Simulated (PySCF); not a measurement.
One of the candidates below gave these computed data.

All candidates are C5H7N.

| technique | computed result |
| --- | --- |
| UV, first state | lowest singlet excitation: 5.02 eV (247 nm, f = 0.004) [TDDFT B3LYP/def2-SVPD] |
| Dipole | 1.99 D [B3LYP/def2-SVPD] |
| Polarisability | 65.7 au [B3LYP/def2-SVPD] |
| Rotational structure | rotational constants A, B, C: 8.262, 2.983, 2.493 GHz [GFN2-xTB] |
| NMR, other nuclei | isotropic shieldings of nuclei other than C and H, by class: -84 (1 N) ppm [GIAO PBE0/pcSseg-1] |
| 1H NMR | chemical shifts (computed TMS as zero) by class: 10.69 (1 H), 8.80 (1 H), 2.19 (1 H), 2.02 (2 H), 0.83 (2 H) ppm [GIAO PBE0/pcSseg-1] |
| Triplet | lowest triplet excitation (Tamm–Dancoff): 4.11 eV [TDA B3LYP/def2-SVPD] |
| UV, strongest line | among the 8 lowest singlet transitions: S2 at 5.78 eV (215 nm, f = 0.311) [TDDFT B3LYP/def2-SVPD] |
| 13C NMR | chemical shifts (computed TMS as zero) by class: 172.5 (1 C), 35.0 (2 C), 21.2 (1 C), 17.0 (1 C) ppm [GIAO PBE0/pcSseg-1] |

Electronic properties: PySCF, gas phase, density fitting. Levels stand in brackets. The structure is a single GFN2-xTB conformer in the gas phase; no vibrational or solvent corrections. NMR values are class means; diastereotopic atoms form classes of their own.

**Question.** Which candidate is it?
A. `C=CC[C@@H]1C=N1`
B. `[H]/N=C/[C@]12C[C@H]1C2`
C. `C=C(C)CC#N`

**Answer.** B. It is `[H]/N=C/[C@]12C[C@H]1C2`. Numbering: `[H]/[N:2]=[CH:3]/[C@:4]12[CH2:5][C@H:6]1[CH2:7]2`. Its formula, C5H7N, gives 3 degrees of unsaturation: 2 rings and 1 π bond in the structure found. 5 carbons fall into 4 classes; from least to most shielded: imine carbon [C3] (172.5 ppm), three-membered-ring carbon [C5/C7] (35.0 ppm, 2 C, up to 3.0 ppm apart in this geometry), sp3 carbon at a ring junction [C6] (21.2 ppm), sp3 carbon at a ring junction [C4] (17.0 ppm). Hydrogen classes from least to most shielded: 1 H on an imine nitrogen, N2 (10.69 ppm), 1 H on an imine carbon, C3 (8.80 ppm), 1 H on an sp3 carbon at a ring junction, C6 (2.19 ppm), 2 H on 2 three-membered-ring carbons, C5/C7 (2.02 ppm, a mean of values up to 0.5 ppm apart in this geometry), 2 H on 2 three-membered-ring carbons, C5/C7 (0.83 ppm). The other shieldings belong to: -84 ppm, imine nitrogen [N2]. S1 is mainly HOMO−1→LUMO (weight 0.90); the largest Löwdin shares of the orbital it empties are 0.61 on the imine nitrogen, 0.16 on the imine carbon, 0.08 on the N–H hydrogen and 0.06 on the hydrogen on a C=N carbon, of the orbital it fills 0.32 on the imine carbon, 0.31 on the imine nitrogen, 0.12 on an sp3 carbon at a ring junction and 0.07 on an sp3 carbon at a ring junction. The optimised geometry has point group C1 and is an asymmetric top.

The others, at the same levels:
- `C=C(C)CC#N` fails: it has 5 carbon classes against 4; its computed 13C shifts are 146.1 (1 C), 122.6 (1 C), 122.0 (1 C), 27.8 (1 C), 24.6 (1 C) ppm, 1H shifts are 5.35 (1 H), 5.28 (1 H), 2.90 (2 H), 2.08 (3 H) ppm and lowest singlet excitation is 6.72 eV (185 nm, f = 0.075) (against 5.02 eV).
- `C=CC[C@@H]1C=N1` fails: it has 5 carbon classes against 4; its computed 13C shifts are 182.6 (1 C), 144.2 (1 C), 121.9 (1 C), 47.1 (1 C), 28.3 (1 C) ppm, 1H shifts are 10.71 (1 H), 6.21 (1 H), 5.32 (1 H), 5.28 (1 H), 3.26 (1 H), 1.58 (1 H), 0.94 (1 H) ppm and rotational constant A is 10.624 GHz (against 8.262 GHz).

Each candidate is one conformer, not necessarily the lowest. Dipoles, sizes and rotational constants follow the conformer. The torsions of the flexible species, by atom-mapped SMILES:
- `[H]/[N:2]=[CH:3]/[C@:4]12[CH2:5][C@H:6]1[CH2:7]2`: N2–C3–C4–C5 176°
- `[CH2:1]=[C:2]([CH3:3])[CH2:4][C:5]#[N:6]`: C1–C2–C4–C5 113°
- `[CH2:1]=[CH:2][CH2:3][C@@H:4]1[CH:5]=[N:6]1`: C1–C2–C3–C4 118°, C2–C3–C4–C5 -93°

Wall times with 13 atoms in the input: PBE0/pcSseg-1 NMR shielding (3 runs), 12 to 17 s each; TDDFT B3LYP/def2-SVPD (2 runs), 15 to 18 s each; TDDFT PBE0/def2-SVPD, 22 s. They ran on one thread (processor not recorded). Each time covers all that its run computed.
